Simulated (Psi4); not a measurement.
**wB97X-D/cc-pVDZ (sweep point 1) run of S2O (Disulfur monoxide)**

Aim: the vertical singlet–triplet gap of S2O (Disulfur monoxide) at wB97X-D/cc-pVDZ (sweep point 1), from 2 runs. 

The results are computed with Psi4 1.11.

**1. Starting point**

S2O has 3 atoms, charge 0, and is taken as a singlet. As SMILES, `O=S=S`. Geometry: relaxed at GFN2-xTB.

Bond lengths: O1–S2 1.448 Å, S2–S3 1.909 Å. Angles: O1–S2–S3 114.6°.

**2. The energy at wB97X-D/cc-pVDZ (sweep point 1)**

Contents of job.in:

```
memory 1.6 GB

molecule {
  0 1
  O      0.431370     1.195520     0.483120
  S      0.559470    -0.210460     0.159300
  S     -0.990830    -0.985060    -0.642420
  symmetry c1
}

set globals {
  basis cc-pVDZ
  puream true
  scf_type pk
  dft_radial_points 99
  dft_spherical_points 590
}

e_tot = energy('wb97x-d')
```

Launch:

```sh
psi4 -i job.in -o job.out -n 1
```

job.out:

```text
[...]
  Running in c1 symmetry.
[...]
  Nuclear repulsion =  141.589658025273081
[...]
  Multiplicity = 1
[...]
  Nalpha       = 20
  Nbeta        = 20
[...]
    Number of basis functions: 50
[...]
   @RKS iter   1:  -871.38626636963852    1.98137e-02   1.13964e-02 DIIS/ADIIS
[...]
   @RKS iter  10:  -871.52444535196003   -3.41663e-09   3.51686e-07 DIIS
[...]
    Orbital Energies [Eh]
    ---------------------
    Doubly Occupied:
       1A    -89.210419     2A    -89.065300     3A    -19.311444
       4A     -8.219541     5A     -8.087712     6A     -6.167417
       7A     -6.165988     8A     -6.161170     9A     -6.036142
      10A     -6.033598    11A     -6.026784    12A     -1.207927
      13A     -0.918276    14A     -0.703008    15A     -0.550113
      16A     -0.549614    17A     -0.549340    18A     -0.386031
      19A     -0.383765    20A     -0.358563
[...]
  @RKS Final Energy:  -871.52444535196003
   => Energetics <=
    Nuclear Repulsion Energy =            141.5896580252730814
    One-Electron Energy =               -1484.0625270638258826
    Two-Electron Energy =                 514.5546176742464013
    DFT Exchange-Correlation Energy =     -43.6060807086575579
    Empirical Dispersion Energy =          -0.0001132789961295
    VV10 Nonlocal Energy =                  0.0000000000000000
    Total Energy =                       -871.5244453519600256
[...]
 Multipole Moments:
 ------------------------------------------------------------------------------------
     Multipole            Electronic (a.u.)      Nuclear  (a.u.)        Total (a.u.)
 ------------------------------------------------------------------------------------
 L = 1.  Multiply by 2.5417464519 to convert [e a0] to [Debye]
 Dipole X            :          0.3897816           -0.0058035            0.3839781
 Dipole Y            :         -0.4853908           -0.0124088           -0.4977997
 Dipole Z            :         -0.0000000           -0.0000000           -0.0000000
 Magnitude           :                                                    0.6286841
[...]
```

It took 20 s on 1 thread of Intel Xeon Platinum 8488C (Sapphire Rapids), shared host; peak memory 0.54 GiB.

**3. The triplet at the same level**

Contents of calc.dat:

```
memory 1600 mb

molecule m {
  0 3
  O      0.431370     1.195520     0.483120
  S      0.559470    -0.210460     0.159300
  S     -0.990830    -0.985060    -0.642420
  symmetry c1
}

set basis cc-pVDZ
set reference uks
set puream true
set scf_type pk
set dft_radial_points 99
set dft_spherical_points 590
set maxiter 150

E, wfn = energy("wb97x-d", return_wfn=True)
```

Launch:

```sh
psi4 -i calc.dat -o calc.out -n 1
```

calc.out:

```text
[...]
  Running in c1 symmetry.
[...]
  Nuclear repulsion =  141.589658025273081
[...]
  Multiplicity = 3
[...]
  Nalpha       = 21
  Nbeta        = 19
[...]
    Number of basis functions: 50
[...]
   @UKS iter   1:  -871.32142694939409    8.46531e-02   1.12098e-02 DIIS/ADIIS
[...]
   @UKS iter  15:  -871.45912900877966   -3.34043e-08   6.53461e-07 DIIS
[...]
   @S^2 Observed:                2.008598944E+00
[...]
    Orbital Energies [Eh]
    ---------------------
    Alpha Occupied:
       1A    -89.159141     2A    -89.099511     3A    -19.287655
       4A     -8.176650     5A     -8.123096     6A     -6.125077
       7A     -6.121370     8A     -6.120470     9A     -6.077327
      10A     -6.067659    11A     -6.061885    12A     -1.196333
      13A     -0.942109    14A     -0.720773    15A     -0.555935
      16A     -0.551859    17A     -0.543624    18A     -0.420678
      19A     -0.418943    20A     -0.384130    21A     -0.290557
    Alpha Virtual:
      22A      0.074390    23A      0.118381    24A      0.376358
      25A      0.457737    26A      0.472048    27A      0.508455
[...]
  @UKS Final Energy:  -871.45912900877966
   => Energetics <=
    Nuclear Repulsion Energy =            141.5896580252730814
    One-Electron Energy =               -1484.2666197717494470
    Two-Electron Energy =                 514.8628703258032147
    DFT Exchange-Correlation Energy =     -43.6449243091104506
    Empirical Dispersion Energy =          -0.0001132789961295
    VV10 Nonlocal Energy =                  0.0000000000000000
    Total Energy =                       -871.4591290087796551
[...]
 Multipole Moments:
 ------------------------------------------------------------------------------------
     Multipole            Electronic (a.u.)      Nuclear  (a.u.)        Total (a.u.)
 ------------------------------------------------------------------------------------
 L = 1.  Multiply by 2.5417464519 to convert [e a0] to [Debye]
 Dipole X            :         -0.0958027           -0.0058035           -0.1016062
 Dipole Y            :         -0.7187183           -0.0124088           -0.7311271
 Dipole Z            :          0.0000000           -0.0000000            0.0000000
 Magnitude           :                                                    0.7381535
[...]
```

Run time: 23 s. Hardware: 1 thread of Intel Xeon Platinum 8488C (Sapphire Rapids), shared host; peak memory 0.54 GiB.

**4. Outcome**

At wB97X-D/cc-pVDZ (sweep point 1):

| quantity | value |
| --- | --- |
| singlet: total energy | -871.52445 Eh |
| singlet: dipole moment | 1.60 D |
| singlet: HOMO energy | -9.76 eV |
| singlet: LUMO energy | -2.19 eV |
| singlet: HOMO–LUMO gap | 7.57 eV |
| singlet: dispersion energy | -0.30 kJ/mol |
| triplet: total energy | -871.45913 Eh |
| triplet: dipole moment | 1.88 D |
| triplet: HOMO energy (highest over α and β) | -7.91 eV |
| triplet: LUMO energy (lowest over α and β) | -3.88 eV |
| triplet: dispersion energy | -0.30 kJ/mol |
| triplet: ⟨S²⟩ | 2.009 |
| vertical energy of the triplet above the singlet | 1.777 eV |

What this shows: At this shape the triplet lies 1.78 eV (171 kJ/mol) above the singlet.
